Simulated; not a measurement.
Two structures of C₃H₆O, closed shell, reached by relaxing down either side of one saddle point (PBE0-D4/def2-TZVP). Energies are electronic, without zero-point energy. Basis: def2-TZVPP and def2-QZVPP; cores frozen in the correlated methods. Extrapolation: Hartree–Fock as exp(−7.88 √X), correlation as X^−2.97. First:

H1  (0.616, 1.884, -0.951)
C2  (0.692, 1.060, -0.244)
C3  (-0.426, 0.077, -0.473)
C4  (-0.489, -1.096, 0.470)
O5  (-1.227, 0.221, -1.362)
H6  (0.660, 1.442, 0.780)
H7  (1.658, 0.560, -0.364)
H8  (0.457, -1.645, 0.458)
H9  (-0.635, -0.744, 1.496)
H10  (-1.306, -1.758, 0.191)
(Å)

Second:

```tsv
atom	x (Å)	y (Å)	z (Å)
H1	-0.0986	0.8194	-2.0164
C2	0.8245	1.0523	0.2104
C3	-0.0021	0.1162	-0.2504
C4	-0.5422	-1.0169	0.5464
O5	-0.4646	0.0759	-1.5273
H6	1.1578	1.0305	1.2377
H7	1.1864	1.8570	-0.4206
H8	-0.2531	-1.9683	0.0920
H9	-0.1734	-0.9843	1.5700
H10	-1.6348	-0.9818	0.5582
```

Task: Which bonds change from the first to the second?

Result: C₃H₆O (CC(C)=O) → C₃H₆O (C=C(C)O); bonds formed: H1–O5; bonds broken: H1–C2.

Task: Give the saddle point's structure and its height above each. (An estimate is asked for; the value comes from the calculation.)

Result: The calculation gives: 286.1 kJ/mol above the first and 241.6 kJ/mol above the second (CCSD(T) at an estimated basis limit (MP2 extrapolated from triple and quadruple zeta, plus CCSD(T) − MP2 in triple zeta)).
```
10
angstrom
H -0.0783 1.3829 -1.1955
C 0.7814 1.0902 -0.0279
C -0.1592 0.0688 -0.3060
C -0.5717 -1.0943 0.5125
O -0.7062 0.3052 -1.4388
H 1.0719 1.3474 0.9858
H 1.6193 1.0648 -0.7264
H 0.2081 -1.8599 0.4629
H -0.6475 -0.7925 1.5594
H -1.5179 -1.5127 0.1739
```

The T1 diagnostic stays at or below 0.018.

For scale, one of the runs: CCSD(T)/def2-TZVPP, 208 basis functions (an equivalent command: `dft run in.yaml --threads 4`). Time: 37 s of wall clock on 4 CPU threads; the host was shared. Peak host memory: 3 GiB.
